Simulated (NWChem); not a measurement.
# BNH4 (BH2(NH2)): a first try and a second

Aim: a single-point energy of BNH4 (BH2(NH2)) at M06-L/aug-pcseg-1 (COSMO cyclohexane).

Program for the calculation: NWChem 7.3.0.

2 further runs of the same task are left out: 2 set aside as unsound or not needed.

### Step 1. Starting point

The species is BNH4 (6 atoms), meant as a singlet with charge 0. As SMILES, `[H]B([H])N`. The coordinates come from a GFN2-xTB relaxation.

Bond lengths: B1–N4 1.378 Å, B1–H2 1.171 Å, B1–H3 1.171 Å, N4–H5 1.007 Å, N4–H6 1.007 Å. Angles: B1–N4–H5 123.8°, B1–N4–H6 123.7°, H2–B1–N4 118.8°, H3–B1–N4 119.0°, H5–N4–H6 112.5°, H2–B1–H3 122.1°.

### Step 2. The input as first written

The input, bh4n.nw:

```
start bh4n
title "BH4N energy"
memory stack 880 mb heap 220 mb global 1100 mb

geometry units angstrom noautosym nocenter noautoz
  B     0.121400    1.496820   -0.614110
  H     1.330110    0.674300    0.627440
  H    -0.078600    1.496820   -0.614110
  N    -0.345390   -0.598720   -0.003870
  H    -1.199300   -0.750580   -0.515060
  H    -0.048780   -1.416960    0.501960
end

basis spherical
  B library aug-pcseg-1
  H library aug-pcseg-1
  N library aug-pcseg-1
end

cosmo
  dielec 2.0165
end

dft
  xc m06-l
  grid medium
  convergence energy 1e-07
  maxiter 60
  print low
end

task dft energy
```

Command:

```console
$ nwchem bh4n.nw > bh4n.out
```

Output:

```text
Northwest Computational Chemistry Package (NWChem) 7.3.0
             --------------------------------------------------------

           Job information
           ---------------

    nwchem branch   = 7.3.0
    use scalapack   = T
    input           = bh4n.nw
    prefix          = bh4n.
    data base       = ./bh4n.db
    status          = startup
    nproc           =        1

           Memory information
           ------------------

    heap     =     28835838 doubles =      220.0 Mbytes
    stack    =    115343355 doubles =      880.0 Mbytes
    global   =    144179200 doubles =     1100.0 Mbytes (distinct from heap & stack)
    total    =    288358393 doubles =     2200.0 Mbytes
    verify   = yes
    hardfail = no

           Directory information
           ---------------------

  0 permanent = .
  0 scratch   = .

[... 32 lines left out ...]
            Nuclear Dipole moment (a.u.)
[... 42 lines left out ...]
  ************ WARNING ******************
[... 2 lines left out ...]
  ************ WARNING ******************
[... 4 lines left out ...]
 geom_input: geom_verify_coords failed                 911
[... 6 lines left out ...]
 There is an error related to the specified geometry
[... 2 lines left out ...]
0:geom_input: geom_verify_coords failed:Received an Error in Communication
  Errorcode: 911
```

Wall time 0.52 s (1 thread of Intel Xeon Platinum 8259CL at 2.50GHz (Skylake/Cascade Lake), shared host); peak memory 0.071 GiB.

### Step 3. Diagnosis

The program broke off before the end.

The log says `There is an error related to the specified geometry`. Cause: two atoms lie on top of or far too near each other. As the program read them, the closest atoms are 0.20 Å apart, against 1.01 Å in the sound input.

### Step 4. The mended input

The input, bh4n.nw:

```
start bh4n
memory 2200 mb

geometry units angstrom noautosym nocenter
zmatrix
  B
  H 1 r2
  H 1 r3 2 a3
  N 1 r4 3 a4 2 d4
  H 4 r5 1 a5 3 d5
  H 4 r6 5 a6 1 d6
variables
  r2 1.171255
  r3 1.17111
  a3 122.13222
  r4 1.377613
  a4 119.02474
  d4 -179.90396
  r5 1.006747
  a5 123.8269
  d5 0.09239
  r6 1.006657
  a6 112.48566
  d6 -179.99731
end
end

basis spherical
B library aug-pcseg-1
H library aug-pcseg-1
N library aug-pcseg-1
end

cosmo
dielec 2.0165
end

dft
xc m06-l
grid medium
convergence energy 1e-07
end

task dft energy
```

Command:

```console
$ nwchem bh4n.nw > bh4n.out
```

Output:

```text
[...]
          Wavefunction type:  closed shell.
          No. of atoms     :     6
          No. of electrons :    16
[...]
          Charge           :     0
          Spin multiplicity:     1
[...]
          AO basis - number of functions:    82
[...]
              XC Information
              --------------
                        M06-L Method XC Functional
                         M06-L Exchange Functional  1.000
                       M06-L Correlation Potential  1.000
[...]
 d= 0,ls=0.0,diis     1    -81.9867377884 -1.15D+02  9.87D-03  2.20D-01     1.5
[...]
 d= 0,ls=0.0,diis     6    -82.0150997126 -2.86D-08  3.79D-06  1.62D-08    16.3
         Total DFT energy =      -82.015099712593
      One electron energy =     -173.874077059655
           Coulomb energy =       71.809465786199
    Exchange-Corr. energy =      -12.494694496130
 Nuclear repulsion energy =       32.535481755164
             COSMO energy =        0.008724301828
[...]
```

Wall time 17 s (1 thread of Intel Xeon Platinum 8259CL at 2.50GHz (Skylake/Cascade Lake), shared host); peak memory 0.11 GiB.

### Step 5. Results

Level: M06-L/aug-pcseg-1 (COSMO cyclohexane).

| quantity | value |
| --- | --- |
| total energy | -82.01510 Eh |
| dipole moment | 2.15 D |
| HOMO energy | -7.56 eV |
| LUMO energy | -0.33 eV |
| HOMO–LUMO gap | 7.23 eV |
| solvent term in the energy | -6.6 kJ/mol |
